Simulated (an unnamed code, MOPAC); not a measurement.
Species: C₂H₃O₂, net charge 0, doublet state. SMILES: CC([O])=O

Atoms: C1, O2, O3, C4, H5, H6, H7. Bonds: C1-O2, C1-O3, C1-C4, C4-H5, C4-H6, C4-H7.

Bond lengths (Å) and angles (degrees) optimised at PM6 with MOPAC; PM7 with MOPAC; MNDO with MOPAC; HF/3-21G with the unnamed code; HF/6-31G* with the unnamed code; PBE/6-31G* with the unnamed code, each started from the B3LYP-D3(BJ)/def2-TZVP structure (unnamed code) of the last column. A row stands for all coordinates that are equal there; 8 of 12 kinds are shown. 6-31G* holds six Cartesian d functions. At HF/3-21G the structure is a saddle point. At HF/6-31G* the structure is a saddle point. No wavenumbers were computed at MNDO, PBE/6-31G*, so these may be saddle points. This radical has several close-lying electronic states, and the columns don't all describe the same one: PBE and B3LYP give a wide O-C-O angle and a stretched C1-C4 bond, the others one long and one short C-O bond. Differences between these two groups are therefore not plain errors of a method in bond lengths. No search for the lowest state was made, so none of the structures need be the ground state's.

```csv
coordinate,PM6,PM7,MNDO,HF/3-21G,HF/6-31G*,PBE/6-31G*,B3LYP-D3(BJ)/def2-TZVP
C1-O2,1.327,1.314,1.338,1.371,1.329,1.246,1.239
C1-O3,1.207,1.206,1.231,1.197,1.183,1.239,1.202
C1-C4,1.517,1.510,1.528,1.508,1.508,1.647,1.674
C4-H5,1.100,1.098,1.107,1.079,1.082,1.095,1.081
C4-H6,1.101,1.102,1.109,1.083,1.083,1.098,1.086
O2-C1-O3,127.0,125.3,117.9,121.9,121.7,140.7,141.4
O2-C1-C4,104.3,108.5,116.5,110.4,111.9,108.8,103.8
O3-C1-C4,128.7,126.3,125.6,127.7,126.5,110.5,114.8
```
